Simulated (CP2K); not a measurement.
# C3H3N (E-propargylimine): MNDOD

What is the vertical ionisation energy of C3H3N (E-propargylimine) at MNDOD? 

Program for the calculation: CP2K 2026.2.

1 further run of the same task is left out (it didn't finish).

## 1. The system as given

C3H3N: 7 atoms, total charge 0, spin state singlet. As SMILES, `[H]/N=C/C#C`. Geometry: relaxed at GFN2-xTB.

Bond lengths: N2–C3 1.259 Å, C3–C4 1.417 Å, C4–C5 1.201 Å, H1–N2 1.018 Å, C3–H6 1.102 Å, C5–H7 1.050 Å. Angles: N2–C3–C4 120.9°, C3–C4–C5 177.6°, N2–C3–H6 125.8°, C4–C3–H6 113.3°, H1–N2–C3 115.4°, C4–C5–H7 179.2°.

## 2. Energy and forces at MNDOD

run.inp

```
&GLOBAL
   PROJECT_NAME run
   RUN_TYPE ENERGY_FORCE
   PRINT_LEVEL MEDIUM
&END

&FORCE_EVAL
   METHOD QUICKSTEP
   &DFT
      &QS
         METHOD MNDOD
         EPS_DEFAULT 1.0E-10
         &SE
            &COULOMB
               CUTOFF [angstrom] 50
               RC_RANGE [angstrom] 0
            &END
            &EXCHANGE
               CUTOFF [angstrom] 50
               RC_RANGE [angstrom] 0
            &END
         &END
      &END
      # isolated system
      &POISSON
         PERIODIC NONE
         POISSON_SOLVER ANALYTIC
      &END
      &SCF
         SCF_GUESS ATOMIC
         EPS_SCF 1.0E-06
         MAX_SCF 50
         &OT
            MINIMIZER DIIS
            PRECONDITIONER FULL_ALL
         &END
         &OUTER_SCF
            EPS_SCF 1.0E-06
            MAX_SCF 8
         &END
      &END
      &PRINT
         &MOMENTS
            PERIODIC F
            REFERENCE COM
            MAX_MOMENT 1
         &END
         &MO_CUBES
            NLUMO 3
            NHOMO -1
            WRITE_CUBE F
         &END
         &HIRSHFELD OFF
         &END
      &END
   &END
   # structure
   &SUBSYS
      &CELL
         ABC 19.1 20.1 18.7
         PERIODIC NONE
      &END
      &COORD
         H     10.378215     8.018210    10.702345
         N      9.706495     8.585500    10.189995
         C     10.108755     9.732640     9.861575
         C      9.269945    10.620410     9.143785
         C      8.596505    11.405510     8.533335
         H     11.102095    10.154660    10.083725
         H      7.997905    12.081790     7.997655
      &END
   &END
   &PRINT
      &FORCES ON
      &END
   &END
&END
```

Launch:

```
$ OMP_NUM_THREADS=1 cp2k.psmp -i run.inp -o run.out
```

Standard output (excerpt; [...] marks lines left out):

```text
CP2K| version string:                                       CP2K version 2026.2
[...]
 GLOBAL| Method name                                                        CP2K
[...]
 GLOBAL| Run type                                                   ENERGY_FORCE
[...]
                             - Atoms:                                          7
[...]
                             - Spherical basis functions:                     19
[...]
 Number of electrons:                                                         20
[...]
     1 OT DIIS     0.15E+00    0.0     0.44957783       -18.4204368625 -1.84E+01
[...]
     6 OT DIIS     0.15E+00    0.0     0.00000059       -23.1727820893 -3.39E-10
  *** SCF run converged in     6 steps ***
  Core-core repulsion energy [eV]:                           1065.67663933306312
  Core Hamiltonian energy [eV]:                              -988.64346007019117
  Two-electron integral energy [eV]:                        -1415.19329544077073
  Electronic energy [eV]:                                   -1696.24010779057653
  Total energy [eV]:                                         -630.56346845751330
  Atomic reference energy [eV]:                               633.69653309004616
  Heat of formation [kcal/mol]:                                72.25019254332491
[...]
 SE_DIPOLE| Moment [Debye]         -1.25522999      -1.40474680       0.09990960
 SE_DIPOLE| Derivative [a.u.]       0.00000000       0.00000000       0.00000000
 *** WARNING in qs_scf_post_se.F:140 :: Printing of MO cube files not ***
 *** implemented for Semi-Empirical method.                           ***
 ENERGY| Total FORCE_EVAL ( QS ) energy [hartree]            -23.172782089359572
 FORCES| Atomic forces [hartree/bohr]
 FORCES|   Atom     x               y               z               |f|
 FORCES|      1 -5.42256194E-03  6.79682140E-03 -5.00296820E-03   1.00314829E-02
 FORCES|      2 -1.28551143E-02 -5.76050880E-02  1.92487248E-02   6.20815072E-02
 FORCES|      3  2.06255912E-02  4.19362765E-02 -9.20560399E-03   4.76320212E-02
 FORCES|      4 -9.78838495E-03  1.40367630E-02 -1.01678815E-02   1.99055020E-02
 FORCES|      5  3.38729153E-03 -6.67322658E-03  4.12022515E-03   8.54294751E-03
 FORCES|      6  4.30500346E-03  6.79163443E-04  1.31799868E-03   4.55317892E-03
 FORCES|      7 -2.51824963E-04  8.29290211E-04 -3.10494956E-04   9.20622172E-04
 FORCES| Sum    -3.88578059E-16  2.77555756E-16 -4.16333634E-16
 FORCES| Total atomic force                                       6.33532793E-16
[...]
```

It took 0.68 s on 1 thread of Arm Neoverse V1, shared host.

## 3. The doublet cation at the same level

calc.inp

```
&FORCE_EVAL
  METHOD QUICKSTEP
  &DFT
    CHARGE 1
    MULTIPLICITY 2
    UKS T
    &QS
      METHOD MNDOD
      EPS_DEFAULT 1.0E-10
      &SE
        &COULOMB
          CUTOFF [angstrom] 50
          RC_RANGE [angstrom] 0
        &END COULOMB
        &EXCHANGE
          CUTOFF [angstrom] 50
          RC_RANGE [angstrom] 0
        &END EXCHANGE
      &END SE
    &END QS
    &POISSON
      PERIODIC NONE
      POISSON_SOLVER ANALYTIC
    &END POISSON
    &SCF
      SCF_GUESS ATOMIC
      EPS_SCF 1.0E-06
      MAX_SCF 50
      &OT
        MINIMIZER DIIS
        PRECONDITIONER FULL_ALL
      &END OT
      &OUTER_SCF
        EPS_SCF 1.0E-06
        MAX_SCF 8
      &END OUTER_SCF
    &END SCF
    &PRINT
      &MOMENTS
        PERIODIC F
        REFERENCE COM
        MAX_MOMENT 1
      &END MOMENTS
      &MO_CUBES
        NLUMO 1
        NHOMO -1
        WRITE_CUBE F
      &END MO_CUBES
      &HIRSHFELD OFF
      &END HIRSHFELD
    &END PRINT
  &END DFT
  ! structure
  &SUBSYS
    &CELL
      ABC 19.1 20.1 18.7
      PERIODIC NONE
    &END CELL
    &COORD
      H     10.378215     8.018210    10.702345
      N      9.706495     8.585500    10.189995
      C     10.108755     9.732640     9.861575
      C      9.269945    10.620410     9.143785
      C      8.596505    11.405510     8.533335
      H     11.102095    10.154660    10.083725
      H      7.997905    12.081790     7.997655
    &END COORD
  &END SUBSYS
  ! extra output
  &PRINT
    &FORCES ON
    &END FORCES
  &END PRINT
&END FORCE_EVAL

&GLOBAL
  PROJECT_NAME calc
  RUN_TYPE ENERGY_FORCE
  PRINT_LEVEL MEDIUM
&END GLOBAL
```

Launch:

```
$ OMP_NUM_THREADS=1 cp2k.psmp -i calc.inp > calc.out 2>&1
```

Standard output (excerpt; [...] marks lines left out):

```text
CP2K| version string:                                       CP2K version 2026.2
[...]
 GLOBAL| Method name                                                        CP2K
[...]
 GLOBAL| Run type                                                   ENERGY_FORCE
[...]
                             - Atoms:                                          7
[...]
                             - Spherical basis functions:                     19
[...]
 Number of electrons:                                                         10
[...]
     1 OT DIIS     0.15E+00    0.0     0.25424999       -17.8022661176 -1.78E+01
[...]
    37 OT SD       0.15E+00    0.0     0.00000092       -22.7923132245 -3.95E-10
  *** SCF run converged in    37 steps ***
  Core-core repulsion energy [eV]:                           1065.67663933306312
  Core Hamiltonian energy [eV]:                              -949.99098538422106
  Two-electron integral energy [eV]:                        -1471.79207615973496
  Electronic energy [eV]:                                   -1685.88702346408854
  Total energy [eV]:                                         -620.21038413102542
  Atomic reference energy [eV]:                               633.69653309004616
  Heat of formation [kcal/mol]:                               310.99800777792728
[...]
 SE_DIPOLE| Moment [Debye]         -0.30582911      -2.70669862       1.05770267
 SE_DIPOLE| Derivative [a.u.]       0.00000000       0.00000000       0.00000000
[...]
 ENERGY| Total FORCE_EVAL ( QS ) energy [hartree]            -22.792313224555542
 FORCES| Atomic forces [hartree/bohr]
 FORCES|   Atom     x               y               z               |f|
 FORCES|      1 -5.39534343E-03 -3.03543694E-04 -2.57957796E-03   5.98799565E-03
 FORCES|      2 -3.71345833E-02 -1.12591169E-01  3.38864804E-02   1.23304672E-01
 FORCES|      3  2.99970269E-02  1.24967805E-01 -4.13872844E-02   1.35017337E-01
 FORCES|      4  6.22338437E-02 -7.63091975E-02  5.75879440E-02   1.14072417E-01
 FORCES|      5 -4.87232471E-02  5.37186006E-02 -4.29982709E-02   8.43118862E-02
 FORCES|      6  5.77914922E-03  2.05390870E-03  1.70147863E-03   6.36491447E-03
 FORCES|      7 -6.75684594E-03  8.46359566E-03 -6.21076988E-03   1.24844335E-02
 FORCES| Sum     8.32667268E-17 -2.77555756E-16  3.88578059E-16
 FORCES| Total atomic force                                       4.84730289E-16
[...]
```

It took 1.6 s on 1 thread of Arm Neoverse V1, shared host.

## 4. Summary of results

At MNDOD:

```
                                                 quantity           value
                              singlet C3H3N: total energy    -23.17278 Eh
                             singlet C3H3N: dipole moment          1.89 D
 singlet C3H3N: heat of formation at this unrelaxed shape   72.3 kcal/mol
                  singlet C3H3N: largest force on an atom      3.192 eV/Å
                             doublet cation: total energy    -22.79231 Eh
doublet cation: heat of formation at this unrelaxed shape  311.0 kcal/mol
                 doublet cation: largest force on an atom      6.943 eV/Å
       vertical ionisation energy (to the doublet cation)       10.353 eV
```

In words: The vertical ionisation energy comes to 10.35 eV (999 kJ/mol). The largest force (singlet C3H3N) is 3.19 eV/Å: the shape isn't a stationary point for this species at this level.
